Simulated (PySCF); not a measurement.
Gas-phase reaction: B2O2 ⇌ 2 B + O2

Method: PySCF energies plus ideal-gas RRHO corrections (1 bar). Table values come from the NASA 1993 polynomials. † marks an energy on the PBE0/def2-TZVP geometry and frequencies; other levels use their own. CCSD(T) freezes the core. 6-31G* has spherical d functions here. Open shells (unrestricted): B (multiplicity 2, electronic degeneracy 6), O2 (multiplicity 3); the rest are closed-shell singlets. Spin-orbit splitting is ignored; it lowers the true energy and changes the entropy of B. B3LYP is the form with VWN-RPA correlation. CCSD(T) isn't extrapolated to the basis-set limit; its ΔH°(298 K) is 1579.8 kJ in def2-SVP and 1553.5 kJ in def2-TZVPP. The harmonic model lacks anharmonicity and excited electronic states, which grow with temperature; levels with a mode under 35 cm⁻¹ are left out. The table's entry may be an old estimate for B2O2 (not checked at source). Warning, large T1 diagnostic: B2O2 (CCSD(T)/def2-SVP†, CCSD(T)/def2-TZVPP†).

```json
[
 {"level": "table", "ΔH°(298 K), kJ": "1576.0", "minus table": "-", "ΔG°(2500 K), kJ": "892.0"},
 {"level": "B3LYP/6-31G*", "ΔH°(298 K), kJ": "1585.9", "minus table": "9.9", "ΔG°(2500 K), kJ": "915.6"},
 {"level": "B3LYP/def2-TZVP†", "ΔH°(298 K), kJ": "1578.9", "minus table": "2.9", "ΔG°(2500 K), kJ": "910.6"},
 {"level": "BLYP/def2-TZVP†", "ΔH°(298 K), kJ": "1578.2", "minus table": "2.2", "ΔG°(2500 K), kJ": "910.0"},
 {"level": "CCSD(T)/def2-SVP†", "ΔH°(298 K), kJ": "1579.8", "minus table": "3.8", "ΔG°(2500 K), kJ": "911.5"},
 {"level": "CCSD(T)/def2-TZVPP†", "ΔH°(298 K), kJ": "1553.5", "minus table": "-22.5", "ΔG°(2500 K), kJ": "885.3"},
 {"level": "HF/def2-TZVP†", "ΔH°(298 K), kJ": "1328.3", "minus table": "-247.7", "ΔG°(2500 K), kJ": "660.1"},
 {"level": "PBE/def2-SVP", "ΔH°(298 K), kJ": "1632.4", "minus table": "56.4", "ΔG°(2500 K), kJ": "964.9"},
 {"level": "PBE0/def2-QZVP†", "ΔH°(298 K), kJ": "1580.9", "minus table": "4.9", "ΔG°(2500 K), kJ": "912.7"},
 {"level": "PBE0/def2-SVP†", "ΔH°(298 K), kJ": "1611.2", "minus table": "35.2", "ΔG°(2500 K), kJ": "943.0"},
 {"level": "PBE0/def2-TZVP", "ΔH°(298 K), kJ": "1576.8", "minus table": "0.8", "ΔG°(2500 K), kJ": "908.6"}
]
```
